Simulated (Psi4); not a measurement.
# BH2 (boron dihydride) at UTPSS/def2-TZVPPD

What is the vertical ionisation energy of BH2 (boron dihydride) at UTPSS/def2-TZVPPD? 

The results are computed with Psi4 1.11.

1 further run of the same task is left out (set aside as unsound or not needed).

## (1) The system as given

BH2: 3 atoms, total charge 0, spin state doublet. As SMILES, `[BH2]`. Geometry: relaxed at PBE0-D4/def2-TZVP.

Bond lengths: B1–H2 1.191 Å, B1–H3 1.191 Å. Angles: H2–B1–H3 129.4°.

## (2) Energy and gradient at UTPSS/def2-TZVPPD

Input file bh2.xyz:

```xyz
3
BH2
B      0.265070    -0.167660     0.129730
H      0.292070     1.014920     0.270850
H     -0.557150    -0.847260    -0.400590
```

Input file run.py:

```python
import psi4

psi4.set_memory('2200 MB')
psi4.set_num_threads(1)
psi4.core.set_output_file('bh2.out', False)

with open('bh2.xyz') as f:
    atoms = ''.join(f.readlines()[2:])
mol = psi4.geometry('0 2\n' + atoms + 'symmetry c1\nno_reorient\nno_com')

options = {'reference': 'uks', 'puream': True, 'e_convergence': 1e-09, 'd_convergence': 1e-08, 'scf_type': 'pk', 'dft_radial_points': 99, 'dft_spherical_points': 590, 'maxiter': 100}
psi4.set_options(options)

result, w = psi4.gradient('tpss/def2-TZVPPD', molecule=mol, return_wfn=True)
psi4.oeprop(w, 'DIPOLE', 'QUADRUPOLE', 'MAYER_INDICES', title='TPSS')
print('gradient / Eh bohr^-1')
print(result.np.round(6))
print(f'energy = {w.energy():.10f} Eh')
```

Run with:

```
python run.py
```

bh2.out:

```text
[...]
  Running in c1 symmetry.
[...]
  Nuclear repulsion =    4.687773207578664
[...]
  Multiplicity = 2
[...]
  Nalpha       = 4
  Nbeta        = 3
[...]
    Number of basis functions: 71
[...]
   @UKS iter   1:   -25.91058928021572   -4.01360e-01   3.25320e-03 ADIIS/DIIS
[...]
   @UKS iter   9:   -25.95147836813163   -1.64846e-12   4.25847e-09 DIIS
[...]
   @S^2 Observed:                7.518396923E-01
[...]
    Orbital Energies [Eh]
    ---------------------
    Alpha Occupied:
       1A     -6.640819     2A     -0.470329     3A     -0.344269
       4A     -0.186788
    Alpha Virtual:
       5A     -0.116336     6A      0.003823     7A      0.067155
       8A      0.071749     9A      0.088412    10A      0.088427
      11A      0.105511    12A      0.112298    13A      0.115198
      14A      0.131073    15A      0.174393    16A      0.208858
      17A      0.236073    18A      0.267368    19A      0.278351
      20A      0.285037    21A      0.292076    22A      0.356640
      23A      0.364961    24A      0.458593    25A      0.492918
[...]
  @UKS Final Energy:   -25.95147836813163
   => Energetics <=
    Nuclear Repulsion Energy =              4.6877732075786636
    One-Electron Energy =                 -42.9526840008272330
    Two-Electron Energy =                  17.0596148811480575
    DFT Exchange-Correlation Energy =      -4.7461824560311179
    Empirical Dispersion Energy =           0.0000000000000000
    VV10 Nonlocal Energy =                  0.0000000000000000
    Total Energy =                        -25.9514783681316281
[...]
  -Total Gradient:
     Atom            X                  Y                   Z
    ------   -----------------  -----------------  -----------------
       1       -0.000607393076     0.000384549776    -0.000297233365
       2        0.000111232742    -0.000614808137    -0.000003608684
       3        0.000496388649     0.000230113962     0.000300953793
[...]
 Multipole Moments:
 ------------------------------------------------------------------------------------
     Multipole            Electronic (a.u.)      Nuclear  (a.u.)        Total (a.u.)
 ------------------------------------------------------------------------------------
 L = 1.  Multiply by 2.5417464519 to convert [e a0] to [Debye]
 Dipole X            :         -2.1584979            2.0036199           -0.1548780
 Dipole Y            :          1.3652874           -1.2673259            0.0979615
 Dipole Z            :         -1.0563988            0.9805978           -0.0758010
 Magnitude           :                                                    0.1983165
 L = 2.  Multiply by 1.3450342976 to convert [e a0^2] to [Debye ang]
 Quadrupole XX       :         -9.1699846            2.6676980           -6.5022866
 Quadrupole XY       :         -1.5125065            1.9507671            0.4382606
[...]
```

On the terminal:

```text
gradient / Eh bohr^-1
[[-6.07e-04  3.85e-04 -2.97e-04]
 [ 1.11e-04 -6.15e-04 -4.00e-06]
 [ 4.96e-04  2.30e-04  3.01e-04]]
energy = -25.9514783681 Eh
```

It took 52 s on 1 thread of Intel Xeon at 2.50GHz (Skylake/Cascade Lake), shared host; peak memory 1.1 GiB.

## (3) The singlet cation: the energy at TPSS/def2-TZVPPD

Input file job.json:

```json
{
  "schema_name": "qcschema_input",
  "schema_version": 1,
  "molecule": {
    "schema_name": "qcschema_molecule",
    "schema_version": 2,
    "symbols": ["B", "H", "H"],
    "geometry": [0.5009097, -0.31683148, 0.24515417, 0.55193231, 1.91792084, 0.51183232, -1.05286091, -1.60108936, -0.75700539],
    "molecular_charge": 1,
    "molecular_multiplicity": 1,
    "fix_symmetry": "c1"
  },
  "driver": "energy",
  "model": {
    "method": "tpss",
    "basis": "def2-TZVPPD"
  },
  "keywords": {
    "reference": "rks",
    "puream": true,
    "e_convergence": 1e-09,
    "d_convergence": 1e-08,
    "scf_type": "pk",
    "dft_radial_points": 99,
    "dft_spherical_points": 590
  }
}
```

Run with:

```
psi4 --qcschema job.json -n 1 --memory 2200MB
```

stdout:

```text
[...]
  Running in c1 symmetry.
[...]
  Nuclear repulsion =    4.687773208716163
[...]
  Multiplicity = 1
[...]
  Nalpha       = 3
  Nbeta        = 3
[...]
    Number of basis functions: 71
[...]
   @RKS iter   1:   -25.59999652434708   -9.07673e-02   1.97161e-03 ADIIS/DIIS
[...]
   @RKS iter   8:   -25.61425094276802   -4.68958e-13   9.47858e-10 DIIS
[...]
    Orbital Energies [Eh]
    ---------------------
    Doubly Occupied:
       1A     -7.068377     2A     -0.798646     3A     -0.679117
    Virtual:
       4A     -0.470032     5A     -0.427409     6A     -0.175014
       7A     -0.139374     8A     -0.131320     9A     -0.109872
      10A     -0.087959    11A     -0.081634    12A     -0.073673
      13A     -0.063855    14A     -0.062062    15A      0.001730
      16A      0.026086    17A      0.041259    18A      0.083492
      19A      0.092051    20A      0.100536    21A      0.101840
      22A      0.149753    23A      0.165292    24A      0.233986
      25A      0.254943    26A      0.256742    27A      0.281971
[...]
  @RKS Final Energy:   -25.61425094276802
   => Energetics <=
    Nuclear Repulsion Energy =              4.6877732087161625
    One-Electron Energy =                 -40.4382607016516573
    Two-Electron Energy =                  14.5932537675571599
    DFT Exchange-Correlation Energy =      -4.4570172173896907
    Empirical Dispersion Energy =           0.0000000000000000
    VV10 Nonlocal Energy =                  0.0000000000000000
    Total Energy =                        -25.6142509427680238
[...]
 Multipole Moments:
 ------------------------------------------------------------------------------------
     Multipole            Electronic (a.u.)      Nuclear  (a.u.)        Total (a.u.)
 ------------------------------------------------------------------------------------
 L = 1.  Multiply by 2.5417464519 to convert [e a0] to [Debye]
 Dipole X            :          0.9649411           -0.7658046            0.1991365
 Dipole Y            :         -0.5513404            0.4375592           -0.1137813
 Dipole Z            :          0.0000000            0.0000000            0.0000000
 Magnitude           :                                                    0.2293502
[...]
```

The result, in JSON:

```text
{
 "driver": "energy",
 "model": {
  "method": "tpss",
  "basis": "def2-TZVPPD"
 },
 "success": true,
 "return_result": -25.614250942768024,
 "properties": {
  "calcinfo_nbasis": 71,
  "calcinfo_nmo": 71,
  "calcinfo_nalpha": 3,
  "calcinfo_nbeta": 3,
  "calcinfo_natom": 3,
  "nuclear_repulsion_energy": 4.6877732087161625,
  "return_energy": -25.614250942768024,
  "scf_one_electron_energy": -40.43826070165166,
  "scf_two_electron_energy": 14.59325376755716,
  "scf_xc_energy": -4.457017217389691,
  "scf_dipole_moment": [0.19913645411987224, -0.1137812643720858, 8.903986900533395e-12],
  "scf_total_energy": -25.614250942768024,
  "scf_iterations": 8
 }
}
```

It took 25 s on 1 thread of Intel Xeon at 2.50GHz (Skylake/Cascade Lake), shared host; peak memory 1.1 GiB.

## (4) What came out

At UTPSS/def2-TZVPPD:

| quantity | value |
| --- | --- |
| doublet BH2: total energy | -25.95148 Eh |
| doublet BH2: dipole moment | 0.50 D |
| doublet BH2: HOMO energy (highest over α and β) | -5.08 eV |
| doublet BH2: LUMO energy (lowest over α and β) | -3.17 eV |
| doublet BH2: ⟨S²⟩ | 0.752 |
| doublet BH2: largest force on an atom | 0.040 eV/Å |
| singlet cation: total energy | -25.61425 Eh |
| singlet cation: HOMO energy | -18.48 eV |
| singlet cation: LUMO energy | -12.79 eV |
| singlet cation: HOMO–LUMO gap | 5.69 eV |
| vertical ionisation energy (to the singlet cation) | 9.176 eV |

In words: The vertical ionisation energy comes to 9.18 eV (212 kcal/mol). 
